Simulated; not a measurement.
Spin states of AlCl3, started from a rough parent molecule geometry. Each multiplicity (1, 3) was relaxed separately from this start (or a copy with other small noise):

```xyz
4

Al     0.0020    -0.0039    -0.0318
Cl    -1.7190    -1.0852    -0.1522
Cl     0.1161     1.9118    -0.7293
Cl     1.6008    -0.8227     0.9133
```

Charge 0. Energies are electronic, without zero-point terms. Runs at multiplicity 5 are not shown (unconverged, doubtful or too high), so this orders the listed states alone. The multiplicity alone is fixed; the spatial state is the one that the search reached.

What spin state does PBE/def2-TZVP (unrestricted) prefer here?

Singlet < triplet. The singlet lies lowest; the triplet follows 86.8 kcal/mol above it.

```csv
state,ΔE (kcal/mol),<S²>,point group,bonding,Hessian
singlet,0.0,0.00,D3h,"same bonds, trigonal planar",minimum
triplet,86.8,2.00,Cs,"same bonds, pyramidal, angles summing to 296°, with a short Cl···Cl contact of 2.68 Å",minimum
```

- singlet: distances Al1–Cl2 2.085 Å, Al1–Cl3 2.085 Å, Al1–Cl4 2.085 Å; angles at Al1 120, 120, 120°.
- triplet: distances Al1–Cl2 2.128 Å, Al1–Cl3 2.300 Å, Al1–Cl4 2.301 Å; angles at Al1 71, 112, 112°.
